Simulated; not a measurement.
# Molecular dynamics of CH3F2

Input file:

```yaml
crystal:
  periodic: [false, false, false]
  atoms:
    - { symbol: H, position_ang: [0.8854, -0.3789, 0.1019] }
    - { symbol: C, position_ang: [-0.3745, 0.1809, -0.1413] }
    - { symbol: F, position_ang: [-1.2789, -0.7209, 0.2636] }
    - { symbol: F, position_ang: [-0.4672, 1.2728, 0.6285] }
    - { symbol: H, position_ang: [1.7438, -0.7817, 0.3446] }
    - { symbol: H, position_ang: [-0.5087, 0.4278, -1.1973] }
magnetization:
  spin_polarized: true
  initial_magnetization: 1
basis:
  gaussian: { orbitals: "6-31G*" }
hamiltonian:
  xc: { name: BHLYP }
  dispersion: d4
md:
  timestep: 0.5
  n_steps: 150
  ensemble: nve
  temperature: 300.0
  initial_velocities: maxwell_boltzmann
  seed: 637453
```

Command:

```bash
$ dft run input.yaml --threads 1 --pin off --max-ram 2048MiB --backend cpu --events-out ev --progress --plain --runs-dir out
```

It starts from a rough guess of a transition structure, not a stationary point.

Output, in part (step lines, the closing report, with atoms numbered from 0):

```
md step     0: t =     0.00 fs  T =   300.0 K  F+E_penalty+E_count = -6513.20547209 eV  E_kin = 0.155112 eV  conserved = -6513.05036009 eV  (28 SCF iters)
md step     1: t =     0.50 fs  T =   275.6 K  F+E_penalty+E_count = -6513.19273493 eV  E_kin = 0.142486 eV  conserved = -6513.05024918 eV  (27 SCF iters)
md step     2: t =     1.00 fs  T =   250.2 K  F+E_penalty+E_count = -6513.17949021 eV  E_kin = 0.129377 eV  conserved = -6513.05011314 eV  (26 SCF iters)
md step     3: t =     1.50 fs  T =   228.1 K  F+E_penalty+E_count = -6513.16788492 eV  E_kin = 0.117919 eV  conserved = -6513.04996574 eV  (26 SCF iters)
md step     4: t =     2.00 fs  T =   213.6 K  F+E_penalty+E_count = -6513.16024986 eV  E_kin = 0.110431 eV  conserved = -6513.04981847 eV  (27 SCF iters)
md step     5: t =     2.50 fs  T =   211.3 K  F+E_penalty+E_count = -6513.15891787 eV  E_kin = 0.109236 eV  conserved = -6513.04968212 eV  (27 SCF iters)
md step     6: t =     3.00 fs  T =   225.3 K  F+E_penalty+E_count = -6513.16605952 eV  E_kin = 0.116484 eV  conserved = -6513.04957600 eV  (27 SCF iters)
md step     7: t =     3.50 fs  T =   258.9 K  F+E_penalty+E_count = -6513.18340332 eV  E_kin = 0.133855 eV  conserved = -6513.04954839 eV  (34 SCF iters)
[... lines left out ...]
Total energy: -6513.60209897 eV, -239.3704620592 hartree
Atom 0 at     5.210161    -1.430077     0.731791 Å, force    -3.619188    -2.827156    -0.067754 eV/Å
Atom 1 at    -0.692945     0.239798    -0.241194 Å, force     0.205966     1.872897    -0.482717 eV/Å
Atom 2 at    -1.472032    -0.662863     0.269505 Å, force    -0.485398    -0.652389     0.172494 eV/Å
Atom 3 at    -0.486561     1.234368     0.632396 Å, force     0.068613    -0.574617    -0.308208 eV/Å
Atom 4 at     5.720048    -1.031730     0.741369 Å, force     3.618909     2.827232     0.067728 eV/Å
Atom 5 at    -1.010234     0.657689    -1.218379 Å, force     0.211099    -0.645968     0.618456 eV/Å
Dipole moment:    -0.024284     0.018979    -0.278636 e Å
```

The steps, from the saved trajectory:

```
time (fs)  T (K)  potential energy less start (eV)  conserved less start (meV/atom)
      0.0    300                             0.000                             0.00
      2.5    211                             0.047                             0.11
      5.0    462                            -0.084                            -0.06
      7.5    351                            -0.023                             0.62
     10.0    905                            -0.315                            -0.38
     12.5    827                            -0.271                             0.19
     15.0   1022                            -0.376                            -0.43
     17.5   1216                            -0.479                            -0.84
     20.0    943                            -0.331                             0.25
     22.5   1175                            -0.456                            -0.58
     25.0   1403                            -0.576                            -0.97
     27.5   1069                            -0.396                             0.30
     30.0   1271                            -0.506                            -0.59
     32.5   1389                            -0.568                            -0.94
     35.0   1010                            -0.366                             0.27
     37.5   1117                            -0.425                            -0.43
     40.0   1324                            -0.535                            -0.90
     42.5   1041                            -0.382                             0.27
     45.0   1220                            -0.478                            -0.31
     47.5   1406                            -0.577                            -0.86
     50.0   1004                            -0.363                             0.24
     52.5   1011                            -0.368                            -0.08
     55.0   1250                            -0.496                            -0.74
     57.5   1054                            -0.389                             0.20
     60.0   1155                            -0.442                             0.08
     62.5   1374                            -0.559                            -0.68
     65.0   1052                            -0.388                             0.16
     67.5    977                            -0.348                             0.32
     70.0   1228                            -0.483                            -0.56
     72.5   1091                            -0.409                             0.09
     75.0   1073                            -0.396                             0.51
```

The run went to its last step. The conserved energy stayed within 1.2 meV per atom of its start (net change 0.51 meV per atom), so the integration is sound. The system heated up, since it started high on the potential surface and ran downhill. A run of 0.075 ps of so small a system gives no equilibrium averages.

The step under study would form H1–H5 and break H1–C2. These pairs go: H1–H5 0.98 → 0.65 Å, H1–C2 1.40 → 6.21 Å. In the last frame they stand as after the step (other bonds may differ from the relaxed reactants and products). It ends as CHF2 + H2. Pairs count as bonded within 1.25 times the sum of covalent radii (0.12 Å more for H–H).

Last frame:

```xyz
6
Properties=species:S:1:pos:R:3
H 5.210 -1.430 0.732
C -0.693 0.240 -0.241
F -1.472 -0.663 0.270
F -0.487 1.234 0.632
H 5.720 -1.032 0.741
H -1.010 0.658 -1.218
```

The run took 4.4 min on 1 thread of Arm Neoverse V1 (shared host), peak memory 0.11 GiB.
